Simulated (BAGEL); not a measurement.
# C2H5Si (SMILES C=C[SiH2]) at UHF/6-31G(d) (density fitting with qzvpp-jkfit, spherical functions)

Aim: the vertical doublet–quartet gap of C2H5Si at UHF/6-31G* (density fitting with qzvpp-jkfit, spherical functions), from 2 runs. 

Program for the calculation: BAGEL 1.2.2.

2 further runs of the same task are left out: 1 that didn't finish, 1 set aside as unsound or not needed.

### 1 Starting point

The species is C2H5Si (8 atoms), meant as a doublet with charge 0. As SMILES, `C=C[SiH2]`. Geometry: relaxed at PBE0-D4/def2-TZVP.

Bond lengths: C1–C2 1.338 Å, C2–Si3 1.837 Å, C1–H4 1.086 Å, C1–H5 1.086 Å, C2–H6 1.089 Å, Si3–H7 1.487 Å, Si3–H8 1.487 Å. Angles: C1–C2–Si3 124.1°, C1–C2–H6 118.0°, Si3–C2–H6 117.8°, C2–C1–H4 121.8°, C2–C1–H5 122.0°, C2–Si3–H7 112.1°, C2–Si3–H8 113.3°, H4–C1–H5 116.2°, H7–Si3–H8 112.2°.

### 2 A single-point energy at UHF/6-31G(d) (density fitting with qzvpp-jkfit, spherical functions)

The input, input.json:

```json
{ "bagel": [

{
  "title": "molecule",
  "basis": "6-31gs.json",
  "df_basis": "qzvpp-jkfit",
  "angstrom": "true",
  "geometry": [
    { "atom": "C", "xyz": [      -0.408600,       0.930200,      -0.877900 ] },
    { "atom": "C", "xyz": [      -0.357700,       0.348900,       0.326600 ] },
    { "atom": "Si", "xyz": [       0.886400,      -0.913500,       0.807600 ] },
    { "atom": "H", "xyz": [       0.266200,       0.644900,      -1.679900 ] },
    { "atom": "H", "xyz": [      -1.129000,       1.708400,      -1.111700 ] },
    { "atom": "H", "xyz": [      -1.056700,       0.689200,       1.089200 ] },
    { "atom": "H", "xyz": [       1.531500,      -1.544100,      -0.375100 ] },
    { "atom": "H", "xyz": [       0.360000,      -1.921200,       1.765400 ] }
  ]
},

{
  "title": "uhf",
  "nopen": 1
},

{
  "title": "print",
  "file": "orbitals.molden",
  "orbitals": "true"
}

]}
```

The basis set 6-31G* is read from a file made from the Basis Set Exchange's data (not shown).

Run with:

```sh
$ BAGEL_NUM_THREADS=1 BAGEL input.json > input.out
```

Log:

```text
* using 1 threads per process

  ===============================================================
  ===============================================================

  *** Geometry ***

  { "atom" : "C", "xyz" : [     -0.772142,      1.757823,     -1.658991 ] },
  { "atom" : "C", "xyz" : [     -0.675955,      0.659325,      0.617185 ] },
  { "atom" : "Si", "xyz" : [      1.675053,     -1.726265,      1.526143 ] },
  { "atom" : "H", "xyz" : [      0.503045,      1.218684,     -3.174551 ] },
  { "atom" : "H", "xyz" : [     -2.133501,      3.228408,     -2.100809 ] },
  { "atom" : "H", "xyz" : [     -1.996874,      1.302399,      2.058290 ] },
  { "atom" : "H", "xyz" : [      2.894116,     -2.917926,     -0.708836 ] },
  { "atom" : "H", "xyz" : [      0.680301,     -3.630542,      3.336123 ] },

  Number of auxiliary basis functions:      368

  Since a DF basis is specified, we compute 2- and 3-index integrals:
    o Being stored without compression. Storage requirement is 0.009 GB

  Number of basis functions:       56
  Number of electrons      :       31

    * METHOD: MOLECULE                             0.12

  *** Open-shell HF ***

  === Nuclear Repulsion ===
    90.6432122332

      * DIIS with orbital gradients will be used.

  === UHF iteration (6-31gs.json) ===
      0       -367.36140699          0.03704553           0.04
      1       -367.46117306          0.01847794           0.04
      2       -367.48526232          0.00838561           0.04
      3       -367.49146365          0.00163416           0.04
      4       -367.49324993          0.00051068           0.04
      5       -367.49371604          0.00026643           0.04
      6       -367.49401603          0.00014764           0.04
      7       -367.49418958          0.00012902           0.04
      8       -367.49452172          0.00010967           0.04
      9       -367.49497402          0.00007012           0.04
     10       -367.49505768          0.00003470           0.04
     11       -367.49507803          0.00000809           0.04
     12       -367.49507968          0.00000449           0.04
     13       -367.49507979          0.00000188           0.04
     14       -367.49507981          0.00000068           0.04
     15       -367.49507981          0.00000023           0.04
     16       -367.49507981          0.00000010           0.04
     17       -367.49507981          0.00000006           0.04
     18       -367.49507981          0.00000003           0.04
     19       -367.49507982          0.00000002           0.04
     20       -367.49507982          0.00000001           0.04
    * SCF iteration converged.

    * S^2 (UHF) is 0.9201

    * Permanent dipole moment:
           (    0.163683,    -0.233308,     0.108631) a.u.

    * METHOD: UHF                                  0.94

    * METHOD: PRINT                                0.01

  ===============================================================
```

Wall time 1.2 s (1 thread of Arm Neoverse V1, shared host).

### 3 The quartet, same level

The input, input.json:

```json
{ "bagel" : [

{
  "title" : "molecule",
  "basis" : "6-31gs.json",
  "df_basis" : "qzvpp-jkfit",
  "angstrom" : true,
  "geometry" : [
    { "atom" : "C", "xyz" : [      -0.408600,       0.930200,      -0.877900 ] },
    { "atom" : "C", "xyz" : [      -0.357700,       0.348900,       0.326600 ] },
    { "atom" : "Si", "xyz" : [       0.886400,      -0.913500,       0.807600 ] },
    { "atom" : "H", "xyz" : [       0.266200,       0.644900,      -1.679900 ] },
    { "atom" : "H", "xyz" : [      -1.129000,       1.708400,      -1.111700 ] },
    { "atom" : "H", "xyz" : [      -1.056700,       0.689200,       1.089200 ] },
    { "atom" : "H", "xyz" : [       1.531500,      -1.544100,      -0.375100 ] },
    { "atom" : "H", "xyz" : [       0.360000,      -1.921200,       1.765400 ] }
  ]
},

{
  "title" : "uhf",
  "nopen" : 3
},

{
  "title" : "print",
  "file" : "orbitals.molden",
  "orbitals" : true
}

]}
```

The basis set 6-31G* is read from a file made from the Basis Set Exchange's data (not shown).

Run with:

```sh
$ BAGEL_NUM_THREADS=1 BAGEL input.json > input.out
```

Log:

```text
* using 1 threads per process

  ===============================================================
  ===============================================================

  *** Geometry ***

  { "atom" : "C", "xyz" : [     -0.772142,      1.757823,     -1.658991 ] },
  { "atom" : "C", "xyz" : [     -0.675955,      0.659325,      0.617185 ] },
  { "atom" : "Si", "xyz" : [      1.675053,     -1.726265,      1.526143 ] },
  { "atom" : "H", "xyz" : [      0.503045,      1.218684,     -3.174551 ] },
  { "atom" : "H", "xyz" : [     -2.133501,      3.228408,     -2.100809 ] },
  { "atom" : "H", "xyz" : [     -1.996874,      1.302399,      2.058290 ] },
  { "atom" : "H", "xyz" : [      2.894116,     -2.917926,     -0.708836 ] },
  { "atom" : "H", "xyz" : [      0.680301,     -3.630542,      3.336123 ] },

  Number of auxiliary basis functions:      368

  Since a DF basis is specified, we compute 2- and 3-index integrals:
    o Being stored without compression. Storage requirement is 0.009 GB

  Number of basis functions:       56
  Number of electrons      :       31

    * METHOD: MOLECULE                             0.12

  *** Open-shell HF ***

  === Nuclear Repulsion ===
    90.6432122332

      * DIIS with orbital gradients will be used.

  === UHF iteration (6-31gs.json) ===
      0       -367.13376633          0.03642646           0.04
      1       -367.25013205          0.01789353           0.04
      2       -367.29387842          0.00967607           0.04
      3       -367.31467864          0.00681537           0.04
      4       -367.33866318          0.00501482           0.04
      5       -367.35600494          0.00244748           0.04
      6       -367.35991236          0.00085948           0.04
      7       -367.36022307          0.00033568           0.04
      8       -367.36028439          0.00015630           0.04
      9       -367.36030046          0.00006394           0.04
     10       -367.36030311          0.00001635           0.04
     11       -367.36030330          0.00000626           0.04
     12       -367.36030334          0.00000250           0.04
     13       -367.36030334          0.00000098           0.04
     14       -367.36030334          0.00000049           0.04
     15       -367.36030334          0.00000020           0.04
     16       -367.36030334          0.00000010           0.04
     17       -367.36030334          0.00000005           0.04
     18       -367.36030334          0.00000002           0.04
     19       -367.36030334          0.00000001           0.04
     20       -367.36030334          0.00000000           0.04
    * SCF iteration converged.

    * S^2 (UHF) is 3.7708

    * Permanent dipole moment:
           (    0.277872,    -0.252126,     0.072610) a.u.

    * METHOD: UHF                                  0.97

    * METHOD: PRINT                                0.01

  ===============================================================
```

It took 1.2 s on 1 thread of Arm Neoverse V1, shared host.

### 4 Summary of results

At UHF/6-31G* (density fitting with qzvpp-jkfit, spherical functions):

| quantity | value |
| --- | --- |
| doublet: total energy | -367.49508 Eh |
| doublet: dipole moment | 0.78 D |
| doublet: ⟨S²⟩ | 0.920 |
| quartet: total energy | -367.36030 Eh |
| quartet: dipole moment | 0.97 D |
| quartet: ⟨S²⟩ | 3.771 |
| vertical energy of the quartet above the doublet | 3.667 eV |

In words: At this shape the quartet lies 3.67 eV (85 kcal/mol) above the doublet. ⟨S²⟩ (doublet) is 0.92 where a pure doublet has 0.75: the reference is spin-contaminated.
